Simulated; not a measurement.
LuBrO in space group P4/nmm (No. 129; Lu on 2c, Br on 2c, O on 2b) at seven volumes, DFT-PBE+D3(BJ) with PAW potentials, shape and atoms relaxed at each. One row is withheld.

```
V (Å³/atom)  P (GPa)  gap on the k-mesh (eV)
-----------  -------  ----------------------
17.756          3.61                    4.09
18.341          2.15                    4.09
18.927          0.93                    4.13
19.512          0.00                    4.19
20.097             ?                       ?
20.683         -1.05                    4.29
21.268         -1.24                    4.30
```

Fit the shown pressures and predict the withheld one.

P = (3/2)B₀(x^(7/2) − x^(5/2))[1 + (3/4)(B′ − 4)(x − 1)] with x = (V₀/V)^(2/3). Least squares on the six rows gives V₀ = 19.548 Å³/atom, B₀ = 24.0 GPa, B′ = 10.12. At V = 20.097, x = 0.9817 and P = -0.58 GPa. The run itself gave -0.69 GPa.

Do the same for the gap.

A parabola in y = ln(V/V₀) gives E_g = 4.18 + (1.4)y + (3)y² eV; at y = 0.0277 that is 4.22 eV. The run gave 4.26 eV.

A phase with this formula and space group has been measured at room temperature (as given in COD 2214421: Acta Crystallographica Section E 63, i156 (2007)). The cell was relaxed with PBE+D3(BJ) under the symmetry of its start; of distortions, only those at the zone centre were tested. Scalar-relativistic: spin–orbit coupling is off unless named, which matters more the heavier the elements.

Potentials: the later of the program's two PAW sets.
